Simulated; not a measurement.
A made-up structure of C2H2OS, singlet:

O1  (0.527, 1.059, -0.682)
C2  (0.047, 0.183, 0.256)
C3  (-0.172, -1.083, -0.012)
S4  (-0.404, -2.594, -0.279)
H5  (-0.582, -1.179, 0.961)
H6  (-0.088, 0.528, 1.278)
(Å)

It is relaxed with PBE-D4/def2-SVP and then PBE0-D4/def2-TZVP. Atoms count as bonded within 1.22 times the sum of their covalent radii (H–H: 0.88 Å). The end point is not checked to be a true minimum.

Q: Does its bonding change? (Judge from chemistry; the calculation decides.)

A: The calculation gives: No: no bond forms or breaks.

Where it ends: The first stage lowers the energy by 3.82 eV in 12 steps. It ends as C₂H₂OS (O=CC=S):
O1  (0.641, 0.697, -0.743)
C2  (0.153, 0.228, 0.245)
C3  (-0.403, -1.162, 0.340)
S4  (-0.131, -2.317, -0.736)
H5  (-1.007, -1.347, 1.232)
H6  (0.074, 0.815, 1.185)
(Å)

For scale, one of the runs: PBE0-D4/def2-TZVP relaxation, 142 basis functions, launched by `dft run in.yaml --threads 2 --pin off --events-out ev --progress --plain --max-ram 4352MiB`. Hardware: 2 CPU threads of an Arm Neoverse V2, shared host. Wall time about 32 s.
